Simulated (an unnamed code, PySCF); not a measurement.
## Si2 (SMILES [Si]=[Si], multiplicity 3): values from several kinds of calculation

| quantity | value | level | conditions |
|---|---|---|---|
| dipole moment | 0.00 D | M06-2X/def2-TZVPD, PySCF | [1] |
| dipole moment | 0.00 D | PBE/def2-TZVPD, PySCF | [1] |
| dipole moment | 0.00 D | r2SCAN/def2-TZVPD, PySCF | [1] |
| dipole moment | 0.00 D | ωB97X/def2-TZVPD, PySCF | [1] |
| mean static polarisability | 122 bohr³ | M06-2X/def2-TZVPD, PySCF | [1] |
| mean static polarisability | 140 bohr³ | PBE/def2-TZVPD, PySCF | [1] |
| mean static polarisability | 118 bohr³ | r2SCAN/def2-TZVPD, PySCF | [1] |
| mean static polarisability | 92.9 bohr³ | ωB97X/def2-TZVPD, PySCF | [1] |
| atomisation energy | 76.7 kcal/mol | CCSD(T)/CBS(cc-pV(Q+d)Z,cc-pV(5+d)Z) + [CCSDT(Q) - CCSD(T)]/cc-pV(Q+d)Z + [CCSDTQ - CCSDT(Q)]/cc-pV(D+d)Z + core + X2C, the unnamed code | [2] |

[1] gas phase, geometry PBE0-D3(BJ)/def2-TZVPD. [2] electronic, to ground-state atoms. No spin-orbit coupling.

Each value carries the errors of the level beside it; levels differ from row to row.

The unnamed code is a program for electronic structure.
